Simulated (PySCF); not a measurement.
# C₅H₇O−: runs on many settings, part 2 of 2

PySCF 2.14.0. Atoms count from 0. Earlier steps stand in the parts before.

## 6. J couplings: B97-D/6-311G**

What the job is given:

```
{"job": {"kind": "j", "xc": "B97-D", "basis": "6-311G**"}, "charge": -1, "multiplicity": 1}
C      2.705839    -0.284758     0.078831
C      1.297564    -0.011653     0.320051
C      0.142692     0.238856     0.551408
C     -1.260898     0.467867     0.704056
C     -2.136239    -0.111751    -0.528377
O     -3.405730     0.089474    -0.398451
H      3.279786    -0.225812     1.008732
H      3.117536     0.441820    -0.626114
H      2.835818    -1.284989    -0.342399
H     -1.633761    -0.014835     1.612013
H     -1.473113     1.538994     0.767867
H     -1.818264    -1.211472    -0.592017
H     -1.655621     0.368746    -1.451919
```

Level: B97-D/6-311G** indirect spin-spin coupling, non-relativistic, gas phase.

The log of the run:

```text
coarse grid: 10856 points
cycle   1  E = -269.4509334681  dE =  7.026e-01  |g| = 1.150e+00  |ddm| = 3.111e+00
cycle   2  E = -257.2215708522  dE =  1.223e+01  |g| = 3.883e+00  |ddm| = 2.087e+01
cycle   3  E = -269.5092291050  dE = -1.229e+01  |g| = 8.354e-01  |ddm| = 2.106e+01
cycle   4  E = -269.6369076947  dE = -1.277e-01  |g| = 7.056e-01  |ddm| = 1.497e+00
cycle   5  E = -269.7107070905  dE = -7.380e-02  |g| = 4.249e-01  |ddm| = 2.121e+00
cycle   6  E = -269.7520687731  dE = -4.136e-02  |g| = 1.203e-01  |ddm| = 8.185e-01
cycle   7  E = -269.7558571335  dE = -3.788e-03  |g| = 1.897e-02  |ddm| = 2.001e-01
cycle   8  E = -269.7559327021  dE = -7.557e-05  |g| = 7.277e-03  |ddm| = 2.761e-02
cycle   9  E = -269.7559462523  dE = -1.355e-05  |g| = 1.924e-03  |ddm| = 1.023e-02
cycle  10  E = -269.7559458384  dE =  4.139e-07  |g| = 2.483e-03  |ddm| = 1.380e-02
final grid: 104856 points
cycle  11  E = -269.7607729061  dE = -8.667e-05  |g| = 1.160e-02  |ddm| = 9.513e-02
cycle  12  E = -269.7607187313  dE =  5.417e-05  |g| = 1.787e-02  |ddm| = 4.951e-02
cycle  13  E = -269.7607893760  dE = -7.064e-05  |g| = 7.442e-03  |ddm| = 3.158e-02
cycle  14  E = -269.7608037058  dE = -1.433e-05  |g| = 9.386e-04  |ddm| = 7.433e-03
cycle  15  E = -269.7608039025  dE = -1.967e-07  |g| = 3.428e-04  |ddm| = 1.641e-03
cycle  16  E = -269.7608039324  dE = -2.986e-08  |g| = 1.245e-04  |ddm| = 8.794e-04
cycle  17  E = -269.7608039358  dE = -3.385e-09  |g| = 5.551e-05  |ddm| = 6.060e-04
cycle  18  E = -269.7608039363  dE = -5.742e-10  |g| = 3.770e-06  |ddm| = 1.783e-04
converged SCF energy = -269.7608039363

Indirect spin-spin couplings (Hz)
  i      j    bonds     total        FC       PSO       DSO        SD
  0 C    1 C    1     82.800    83.880    -1.256     0.176         -
  0 C    2 C    2     12.963    13.211    -0.112    -0.136         -
  0 C    3 C    3      1.276     1.292     0.051    -0.067         -
  0 C    4 C    4     -0.769    -0.762     0.015    -0.022         -
  0 C    6 H    1    113.057   111.182     1.271     0.603         -
  0 C    7 H    1    113.598   111.735     1.260     0.602         -
  0 C    8 H    1    114.417   112.578     1.238     0.601         -
  0 C    9 H    4     -1.535    -1.484     0.181    -0.232         -
  0 C   10 H    4     -1.511    -1.461     0.182    -0.231         -
  1 C    2 C    1    195.425   190.461     4.801     0.163         -
  1 C    3 C    2      3.442     3.765    -0.199    -0.124         -
  1 C    4 C    3      1.752     1.963    -0.187    -0.023         -
  1 C    5 O    4      1.498     0.005     1.456     0.037         -
  1 C    6 H    2    -11.456   -11.432     0.168    -0.192         -
  1 C    7 H    2    -11.862   -11.835     0.154    -0.181         -
  1 C    8 H    2    -11.653   -11.619     0.149    -0.183         -
  1 C    9 H    3      4.363     4.151     0.604    -0.391         -
  1 C   10 H    3      4.434     4.218     0.609    -0.393         -
  2 C    3 C    1     69.307    71.384    -2.299     0.221         -
  2 C    4 C    2     -3.095    -3.068    -0.077     0.049         -
  2 C    5 O    3     -0.190    -0.854     0.624     0.039         -
  2 C    6 H    3      3.543     3.403     0.526    -0.386         -
  2 C    7 H    3      4.105     3.931     0.567    -0.392         -
  2 C    8 H    3      3.993     3.801     0.593    -0.401         -
  2 C    9 H    2     -9.303    -9.073    -0.118    -0.112         -
  2 C   10 H    2     -9.211    -8.980    -0.118    -0.113         -
  2 C   11 H    3      0.549     0.455    -0.087     0.182         -
  2 C   12 H    3      0.559     0.464    -0.086     0.181         -
  3 C    4 C    1     21.378    21.283    -0.138     0.233         -
  3 C    5 O    2     -0.497    -1.528     1.020     0.012         -
  3 C    6 H    4     -0.951    -0.902     0.169    -0.218         -
  3 C    7 H    4     -1.362    -1.313     0.163    -0.212         -
  3 C    8 H    4     -1.223    -1.178     0.167    -0.212         -
  3 C    9 H    1    123.066   121.070     1.084     0.913         -
  3 C   10 H    1    123.033   121.036     1.084     0.912         -
  3 C   11 H    2      4.899     4.985    -0.121     0.035         -
  3 C   12 H    2      4.905     4.991    -0.120     0.034         -
  4 C    5 O    1     33.170    26.240     7.013    -0.083         -
  4 C    6 H    5      1.913     1.930     0.129    -0.146         -
  4 C    7 H    5      0.310     0.315     0.066    -0.071         -
  4 C    8 H    5      1.367     1.364     0.034    -0.031         -
  4 C    9 H    2     -5.188    -5.262     0.063     0.011         -
  4 C   10 H    2     -5.177    -5.251     0.062     0.011         -
  4 C   11 H    1    113.867   112.517     0.271     1.078         -
  4 C   12 H    1    114.024   112.675     0.271     1.077         -
  5 O    9 H    3     -0.336    -0.288    -0.085     0.037         -
  5 O   10 H    3     -0.329    -0.287    -0.079     0.037         -
  5 O   11 H    2     -2.967    -2.959    -0.259     0.251         -
  5 O   12 H    2     -2.963    -2.959    -0.254     0.251         -
  6 H    7 H    2    -13.124   -12.926     2.562    -2.760         -
  6 H    8 H    2    -13.023   -12.822     2.557    -2.758         -
  6 H    9 H    5      2.519     2.648     0.453    -0.581         -
  6 H   10 H    5      0.407     0.559     0.592    -0.744         -
  6 H   12 H    6     -0.188    -0.067     0.537    -0.659         -
  7 H    8 H    2    -13.378   -13.181     2.567    -2.764         -
  7 H    9 H    5      3.867     4.066     0.839    -1.038         -
  7 H   10 H    5      2.876     3.002     0.434    -0.560         -
  7 H   11 H    6      0.167     0.246     0.317    -0.395         -
  8 H    9 H    5      0.546     0.695     0.576    -0.725         -
  8 H   10 H    5      3.615     3.811     0.838    -1.034         -
  8 H   12 H    6      0.276     0.310     0.069    -0.104         -
  9 H   10 H    2    -13.415   -13.497     2.181    -2.099         -
  9 H   11 H    3      4.620     4.589     0.174    -0.144         -
  9 H   12 H    3      5.812     6.225     2.076    -2.489         -
 10 H   11 H    3      5.857     6.270     2.076    -2.489         -
 10 H   12 H    3      4.625     4.595     0.177    -0.147         -
 11 H   12 H    2     -4.795    -4.735     1.089    -1.149         -
```

Run time: 19 s. Hardware: 1 thread of Arm Neoverse V1, shared host; peak memory 0.49 GiB.

The basis is not made for couplings: without tight functions at the nuclei these values are rough.

This run: J(C1,C2) 195.4 Hz, J(C3,H9) 123.0 Hz, J(C4,H11) 113.9 Hz (means over like pairs).

## 7. Run by run: spin-spin couplings

Couplings (Hz), each a mean over the pairs like the one named, with basis size and wall time:

| run | C1–C2 | C3–H9 | C0–H6 | C4–H11 | C0–C1 | C2–C3 | C4–O5 | functions | time |
| --- | --- | --- | --- | --- | --- | --- | --- | --- | --- |
| HCTH407/3-21G in methanol | 129.2 | 105.0 | 99.5 | 86.7 | 47.8 | 38.3 | 29.9 | 68 | 4.3 s |
| B97-D/6-311G** | 195.4 | 123.0 | 113.7 | 113.9 | 82.8 | 69.3 | 33.2 | 150 | 19 s |

## 8. Results

This closing draws on all 2 parts.

| quantity | value |
| --- | --- |
| largest coupling of the table (HCTH407/3-21G) | 1J(C,C) C1–C2, 129.2 Hz |
| 13C shifts against TMS (B97-D/pcSseg-1) | 95.4, 95.2, 71.4, 38.4, 9.1 ppm |
| 1H shifts against TMS (B97-D/pcSseg-1, means over atoms taken as alike) | 7.20, 2.23, 1.78 ppm |
| 17O shifts against H2O (B97-D/pcSseg-1) | 217.7 ppm |
| lowest singlet (PBE0/6-311+G(2d,p)) | 2.40 eV (517 nm), f = 0.000 |
| brightest single state of those computed | state 19, 4.84 eV, f = 0.091 |
| lowest triplet | 2.39 eV |
| range of J(C1,C2), mean over like pairs | 129.2 to 195.4 Hz |
| property runs in this session | 5, of which 1 failed and 0 gave unsound results |

What this shows: Single values in the summary come from the first run of each kind that ended normally (HCTH407/3-21G; B97-D/pcSseg-1; PBE0/6-311+G(2d,p)), which need not be the best level. Couplings across rotatable bonds belong to this one conformer; where others are populated, the observed values are averages, and the simulated multiplets take (2 J gauche + J anti)/3 across rotating chain bonds. At B97-D/pcSseg-1: Shielding is most anisotropic at O5 (span 364 ppm, paramagnetic term -276 ppm). The lowest singlet, at 2.40 eV, is HOMO→LUMO 0.99 and is dark; of the 25 states computed, the strongest absorption comes from state 19 at 4.84 eV. The lowest triplet lies 0.00 eV below the lowest singlet (triplets in Tamm-Dancoff, singlets in full TDDFT). The lowest singlet lies above −ε(HOMO); no detachment energy was computed, so the anion's states may not be bound. The coupling C1–C2, as a mean over pairs of its kind, runs from 129.2 Hz (HCTH407/3-21G in methanol) to 195.4 Hz (B97-D/6-311G**). Couplings from bases without tight functions are rough. At B97-D/pcSseg-1 the HOMO lies above zero (+1.86 eV), as often for anions in the gas phase: self-interaction error lifts it, or the electron is held by the finite basis alone; counter-ions and solvent are missing.
